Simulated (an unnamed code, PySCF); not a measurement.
Molecule: CF₂, net charge 0, triplet state. This is an excited triplet: at this geometry the singlet lies 2.05 eV lower at RI-MP2/CBS(aug-cc-pVTZ,aug-cc-pVQZ)+[CCSD(T)-MP2]/aug-cc-pVTZ. SMILES: F[C]F
Structure (B3LYP-D3(BJ)/def2-TZVP (unnamed code) minimum search):
```xyz
3

F     -1.1297    -0.2200     0.0141
C     -0.0234     0.4961     0.0204
F      1.1453    -0.1107    -0.0277
```
Charge 0, spin multiplicity 3.

Property: vertical singlet-triplet gap (E(singlet) - E(triplet); the singlet is one closed-shell determinant, which may describe it poorly; each state is the SCF solution reached for its spin; for the singlet the Hartree-Fock reference is unstable and T1 is 0.018), in kcal/mol. Correlated levels leave the core frozen unless marked. UHF or UKS for open shells. Spin-orbit coupling is left out. Non-relativistic. Basis-set limits of correlation are two-point, X^-3; Hartree-Fock from the larger set. The bracket is a focal-point correction in the basis named.

```
level                                                          program  vertical singlet-triplet gap (kcal/mol)
-------------------------------------------------------------  -------  ---------------------------------------
r2SCAN/def2-TZVPD                                              unnamed                                      ___
B3LYP/def2-TZVPD                                               unnamed                                      ___
PBE0/def2-TZVPD                                                unnamed                                      ___
BHLYP/def2-TZVPD                                               unnamed                                    -37.9
M06-2X/def2-TZVPD                                                PySCF                                      ___
wB97M-V/def2-TZVPD                                             unnamed                                    -49.1
wB97X-V/def2-TZVPD                                             unnamed                                    -45.4
B2PLYP/def2-TZVPD                                              unnamed                                    -43.3
SCS-MP2/aug-cc-pVDZ                                            unnamed                                    -44.1
SCS-MP2/aug-cc-pVTZ                                            unnamed                                    -47.4
CCSD/aug-cc-pVDZ                                               unnamed                                    -42.3
CCSD/aug-cc-pVTZ                                               unnamed                                    -43.4
RI-MP2/CBS(aug-cc-pVTZ,aug-cc-pVQZ)+[CCSD(T)-MP2]/aug-cc-pVTZ  unnamed                                    -47.3
```

Problem. Complete the blanks.

Solution. 
- r2SCAN/def2-TZVPD, vertical singlet-triplet gap (kcal/mol): -34.4
- B3LYP/def2-TZVPD, vertical singlet-triplet gap (kcal/mol): -42.2
- PBE0/def2-TZVPD, vertical singlet-triplet gap (kcal/mol): -37.7
- M06-2X/def2-TZVPD, vertical singlet-triplet gap (kcal/mol): -41.0
